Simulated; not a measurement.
# doublet NH− at 6 levels

Wanted: a comparison of 6 runs (UHF/6-311G**, UBLYP/3-21G, U-wB97M-V/6-311G**, UCCSDTQ/3-21G, UCCSD/3-21G, UCCSD(T)/6-311G**) of doublet NH−. 

Program for the calculation: unnamed code.

56 further runs of the same task are left out: 56 set aside as unsound or not needed.

### Step 1. The structure to begin with

NH−: 2 atoms, total charge -1, spin state doublet. SMILES of the parent species: `[NH]`. The bond length is the one measured for the parent species. That shape belongs to the parent species and isn't relaxed for this state.

Bond lengths: N1–H2 1.036 Å.

### Step 2. The energy at UHF/6-311G(d,p) (run 1)

input.yaml

```yaml
crystal:
  periodic: [false, false, false]
  atoms:
    - {symbol: N, position_ang: [0.000000, 0.000000, 0.000000]}
    - {symbol: H, position_ang: [0.000000, 0.000000, 1.036210]}
basis:
  gaussian: {orbitals: 6-311G_st__st_.json}
total_charge: -1
magnetization: {spin_polarized: true, initial_magnetization: 1}
hamiltonian: {xc: hf}
accuracy: high
```

The basis set 6-311G** is read from a file made from the Basis Set Exchange's data (not shown).

The run is started by

```sh
$ dft run input.yaml --threads 1 --pin off --max-ram 2610MiB --events-out events.jsonl --progress --plain --runs-dir runs
```

The log of the run:

```text
Warning: RAYON_NUM_THREADS=1 ignored (pool sized by the plan → 1); use --threads N
Functional definition: HF
  name "HF"
  exchange = exact_x
  correlation = 0
357 factors; integrals over basis functions are off by at most 3.4e-9 eV
mean field evaluation 1: about -1492.7707 eV, gradient 1.1e1 eV
mean field evaluation 2: about -1492.7720 eV, gradient 1.1e1 eV
mean field evaluation 4: about -1493.4627 eV, gradient 1.1e0 eV
mean field evaluation 8: about -1493.4743 eV, gradient 5.9e-4 eV
mean field evaluation 16: about -1490.7856 eV, gradient 6.6e-1 eV
mean field -1493.47425216 eV, -54.8841664537 hartree, gradient 1.1e-8 eV, S^2 0.755392; 0 other end points of the search recorded, 0 dependent functions left out
reference -1493.47425216 eV, -54.8841664537 hartree; 5, 4 occupied and 19, 20 virtual orbitals, 357 factors
Total energy: -1493.47425216 eV, -54.8841664537 hartree
```

It took 0.12 s on 1 thread of Arm Neoverse V1, shared host.

### Step 3. A single-point energy at UBLYP/3-21G (run 2)

input.yaml

```yaml
crystal:
  periodic: [false, false, false]
  atoms:
    - {symbol: N, position_ang: [0.000000, 0.000000, 0.000000]}
    - {symbol: H, position_ang: [0.000000, 0.000000, 1.036210]}
basis:
  gaussian:
    orbitals: 3-21G.json
magnetization:
  spin_polarized: true
  initial_magnetization: 1
hamiltonian:
  xc: {name: BLYP}
total_charge: -1
accuracy: high
```

The basis set 3-21G is read from a file made from the Basis Set Exchange's data (not shown).

The run is started by

```sh
$ dft run input.yaml --threads 1 --pin off --max-ram 2610MiB --events-out events.jsonl --progress --plain --runs-dir runs
```

The log of the run:

```text
Warning: RAYON_NUM_THREADS=1 ignored (pool sized by the plan → 1); use --threads N
Functional definition: BLYP
  name "BLYP"
  parameter beta = 0.0042
  parameter a = 0.04918
  parameter b = 0.132
  parameter c = 0.2533
  parameter d = 0.349
  exchange = b88_x(beta = beta)
  correlation = lyp_c(a = a, b = b, c = c, d = d)
210 factors; integrals over basis functions are off by at most 6.8e-9 eV
mean field evaluation 1: about -1491.0535 eV, gradient 5.5e0 eV
mean field evaluation 2: about -1491.1152 eV, gradient 4.7e0 eV
mean field evaluation 4: about -1491.1990 eV, gradient 1.1e-1 eV
mean field evaluation 8: about -1491.1956 eV, gradient 2.4e-3 eV
mean field evaluation 16: about -1491.1781 eV, gradient 1.5e0 eV
mean field -1491.19555100 eV, -54.8004257305 hartree, gradient 7.5e-8 eV, S^2 0.750826; 1 other end points of the search recorded, 0 dependent functions left out
reference -1491.19557092 eV, -54.8004264626 hartree; 5, 4 occupied and 6, 7 virtual orbitals, 210 factors
Total energy: -1491.19557092 eV, -54.8004264626 hartree
```

Run time: 0.5 s. Hardware: 1 thread of Arm Neoverse V1, shared host.

Runs 3 to 5 aren't shown in full; the table further down has their settings and results.

### Step 4. A single-point energy at UCCSD(T)/6-311G(d,p) (run 6)

job.yaml

```yaml
basis:
  gaussian:
    orbitals: 6-311G_st__st_.json
crystal:
  periodic: [false, false, false]
  atoms:
    - symbol: "N"
      position_ang: [0.000000, 0.000000, 0.000000]
    - symbol: H
      position_ang: [0.000000, 0.000000, 1.036210]
scf:
  omitted_lower_state_checks: [cluster_reference, increment]
correlation:
  method: ccsd_t
  frozen_orbitals: {H: 0, "N": 1}
total_charge: -1
accuracy: high
magnetization:
  spin_polarized: true
  initial_magnetization: 1
```

The basis set 6-311G** is read from a file made from the Basis Set Exchange's data (not shown).

The run is started by

```sh
$ dft run job.yaml --threads 1 --pin off --max-ram 2610MiB --events-out events.jsonl --progress --plain --runs-dir runs
```

The log of the run:

```text
Warning: RAYON_NUM_THREADS=1 ignored (pool sized by the plan → 1); use --threads N
[... 4 set-up lines as earlier in the session ...]
these checks for a lower state are left out or cut short: cluster_reference, increment
357 factors; integrals over basis functions are off by at most 3.4e-9 eV
mean field evaluation 1: about -1492.7707 eV, gradient 1.1e1 eV
mean field evaluation 2: about -1492.7720 eV, gradient 1.1e1 eV
mean field evaluation 4: about -1493.4627 eV, gradient 1.1e0 eV
mean field evaluation 8: about -1493.4743 eV, gradient 5.9e-4 eV
mean field evaluation 16: about -1490.7912 eV, gradient 4.8e-2 eV
mean field evaluation 32: about -1489.6133 eV, gradient 1.8e1 eV
mean field evaluation 64: about -1491.4171 eV, gradient 2.3e-4 eV
mean field -1493.47425216 eV, -54.8841664537 hartree, gradient 1.1e-8 eV, S^2 0.755392; 7 other end points of the search recorded, 0 dependent functions left out
1 core orbitals not correlated: weight in the atoms' cores, before any rotation towards them, 1.000 or more for the frozen orbitals, at most 0.000 for the correlated occupied ones
reference -1493.47425216 eV, -54.8841664537 hartree; 4, 3 occupied and 19, 20 virtual orbitals, 357 factors
second order -4.10771294 eV of doubles, -0.00000000 eV of singles
cycle   1  -4.39473193 eV  change   -2.9e-1 eV  update   3.5e-2
cycle   2  -4.50803532 eV  change   -1.1e-1 eV  update   1.2e-2
cycle   3  -4.52081606 eV  change   -1.3e-2 eV  update   3.9e-3
cycle   4  -4.52111232 eV  change   -3.0e-4 eV  update   1.5e-3
cycle   5  -4.52127824 eV  change   -1.7e-4 eV  update   5.9e-4
cycle   6  -4.52140046 eV  change   -1.2e-4 eV  update   2.2e-4
cycle   7  -4.52141202 eV  change   -1.2e-5 eV  update   8.9e-5
cycle   8  -4.52139884 eV  change    1.3e-5 eV  update   3.5e-5
cycle   9  -4.52139874 eV  change    1.0e-7 eV  update   9.4e-6
cycle  10  -4.52139831 eV  change    4.3e-7 eV  update   2.7e-6
cycle  11  -4.52139784 eV  change    4.7e-7 eV  update   9.0e-7
cycle  12  -4.52139795 eV  change   -1.1e-7 eV  update   2.5e-7
cycle  13  -4.52139793 eV  change    2.4e-8 eV  update   8.2e-8
cycle  14  -4.52139795 eV  change   -2.5e-8 eV  update   2.8e-8
cycle  15  -4.52139795 eV  change    1.2e-9 eV  update   1.4e-8
cycle  16  -4.52139796 eV  change   -4.3e-9 eV  update   1.1e-8
cycle  17  -4.52139792 eV  change    3.5e-8 eV  update   3.5e-8
cycle  18  -4.52139793 eV  change   -1.0e-8 eV  update   1.1e-8
cycle  19  -4.52139793 eV  change    1.5e-9 eV  update   3.1e-9
cycle  20  -4.52139793 eV  change   -1.5e-9 eV  update   1.3e-9
cycle  21  -4.52139793 eV  change  -4.5e-10 eV  update  6.6e-10
perturbative correction -0.08896452 eV, -0.0032693859 hartree
Total energy: -1498.08461462 eV, -55.0535941490 hartree
Checks for a lower state left out: cluster_reference, increment
```

Run time: 0.48 s. Hardware: 1 thread of Arm Neoverse V1, shared host.

### Step 5. Overview of the runs

```
run               level  frozen core orbitals  energy (Eh)   ⟨S²⟩  wall time
  1        UHF/6-311G**                     –   -54.884166  0.755     0.12 s
  2         UBLYP/3-21G                     –   -54.800426  0.751      0.5 s
  3  U-wB97M-V/6-311G**                     –   -55.174201  0.752      4.8 s
  4       UCCSDTQ/3-21G                     1   -54.608368  0.753       12 s
  5         UCCSD/3-21G                     1   -54.607313  0.753     0.22 s
  6   UCCSD(T)/6-311G**                     1   -55.053594  0.755     0.48 s
```

### Step 6. Summary of results

| quantity | value |
| --- | --- |
| run 6: total energy | -55.05359 Eh |
| run 6: correlation energy (1 core orbital frozen) | -169.4 mEh |
| run 6: (T) correction | -3.27 mEh |
| run 6: ⟨S²⟩ of the reference determinant | 0.755 |
| run 6: T1 diagnostic | 0.007 |

**Reading.** Totals of different functionals can't be ranked against each other. All runs together took 18 s, the longest 12 s.
